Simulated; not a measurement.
This script for a ranking of conformers of C3H6FN, SMILES C=C(N)CF with the program, Python API holds a mistake.

Script `c3h6fn_conformers.py`:
```python
"""Rank force-field conformers of C3H6FN by single points."""

import dft
from rdkit import Chem
from rdkit.Chem import AllChem


def main() -> None:
    rd = Chem.AddHs(Chem.MolFromSmiles("C=C(N)CF"))
    ids = list(AllChem.EmbedMultipleConfs(rd, numConfs=20, randomSeed=104, pruneRmsThresh=0.4))
    field = [energy for _, energy in AllChem.MMFFOptimizeMoleculeConfs(rd)]
    distinct = {round(e, 2): i for i, e in zip(ids, field)}
    chosen = sorted(distinct.items())[:4]
    found = []
    for force_field, index in chosen:
        c3h6fn = dft.Crystal.molecule()
        for atom, xyz in zip(rd.GetAtoms(), rd.GetConformer(index).GetPositions()):
            c3h6fn = c3h6fn.atom(atom.GetSymbol(), xyz.round(5).tolist())
        model = (
            c3h6fn.calculation()
            .basis(gaussian="6-31G*")
            .functional("HF")
        )
        found.append(model.run(nproc=4).report["free_energy_ev"])
    print("conformer   MMFF (kcal/mol)   this level (kJ/mol)")
    for (force_field, index), e in zip(chosen, found):
        print(f"{index:9d} {force_field - chosen[0][0]:17.2f} {96.485332 * (e - min(found)):17.3f}")


if __name__ == "__main__":
    main()
```

Output of `python c3h6fn_conformers.py`:
```text
Traceback (most recent call last):
  File "c3h6fn_conformers.py", line 31, in <module>
    main()
    ~~~~^^
  File "c3h6fn_conformers.py", line 24, in main
    found.append(model.run(nproc=4).report["free_energy_ev"])
                 ~~~~~~~~~^^^^^^^^^
TypeError: Calculation.run() got an unexpected keyword argument 'nproc'
```

What is wrong, and how is it mended?

The fault: run() has no such keyword. The change:

```diff
--- before
+++ after
@@ -23,3 +23,3 @@
         )
-        found.append(model.run(nproc=4).report["free_energy_ev"])
+        found.append(model.run().report["free_energy_ev"])
     print("conformer   MMFF (kcal/mol)   this level (kJ/mol)")
```

After the fix:

Output of `python c3h6fn_conformers.py`:
```text
conformer   MMFF (kcal/mol)   this level (kJ/mol)
        2              0.00             0.000
        0              1.38             9.515
```

The conformers keep their force-field geometries. Hardware and time: 2.4 s on 1 thread of Arm Neoverse V1, with other jobs on the host, peak memory 0.26 GiB.
